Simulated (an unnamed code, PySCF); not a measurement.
System: C4H11N (charge 0, singlet). SMILES: NCC(C)C
Geometry: optimised at B3LYP-D3(BJ)/def2-TZVP (unnamed code).

Wanted: enthalpy of formation at 298 K, in kcal/mol. Conventions: 6-31G* and kin with 6d, 5d where marked; non-relativistic; dispersion terms only where a functional's name holds one; no spin-orbit coupling; UHF or UKS for open shells. First-principles rows: single points at B3LYP-D3(BJ) geometries (unnamed code), with unscaled harmonic terms from B3LYP/6-31G* (unnamed code) at its own minima, enthalpies of formation by atomisation with measured atoms.

| species | coefficient | E at M06-2X/6-31G* (5d) (PySCF), Eh | E at wB97X-V/def2-TZVPD (unnamed code), Eh | H(298 K) - E, kcal/mol |
|---|---|---|---|---|
| CC(C)CN | +1 | -213.67686 | -213.81991 | 99.13 |
| C atom | -4 | -37.82757 | -37.84665 | - |
| H atom | -11 | -0.49667 | -0.50049 | - |
| N atom | -1 | -54.56667 | -54.58636 | - |

The atoms take no thermal term, since their enthalpies of formation at 0 K are used: the result is the sum of coefficient times E, plus the molecule's thermal term, plus number times (enthalpy of formation minus H(298) - H(0)) over the atoms. Measured values of the atoms (G2/97 table in ASE), kcal/mol:

| atom | number | enthalpy of formation of the gas at 0 K | H(298) - H(0) of the element's standard state |
|---|---|---|---|
| C | 4 | 169.98 | 0.25 |
| H | 11 | 51.63 | 1.01 |
| N | 1 | 112.53 | 1.04 |

Measured values: CRC Handbook, as tabulated in the package chemicals; they hold spin-orbit and core effects, anharmonicity and other conformers. For CC(C)CN (enthalpy of formation at 298 K) the tabulated value and CCSD(T)/CBS(cc-pVTZ,cc-pVQZ) (unnamed code) part by 3.6 kcal/mol: another conformer or state, missing terms or a fault of the table's entry are possible.  Value to compare with, the measured value: -23.6 kcal/mol. 1 Eh = 627.5095 kcal/mol.

Task: Work the quantity out at each level, and compare with the measured value.

Result: 
- M06-2X/6-31G* (5d): the sum of coefficient times E is -2.33654 Eh, or -1466.20 kcal/mol; the thermal terms add 99.13; the atoms' measured terms add 1347.23. Result: -19.8 kcal/mol. Its error against the measured value is 3.8 kcal/mol.
- wB97X-V/def2-TZVPD: the sum of coefficient times E is -2.34156 Eh, or -1469.35 kcal/mol; the thermal terms add 99.13; the atoms' measured terms add 1347.23. Result: -23.0 kcal/mol. Its error against the measured value is 0.6 kcal/mol.
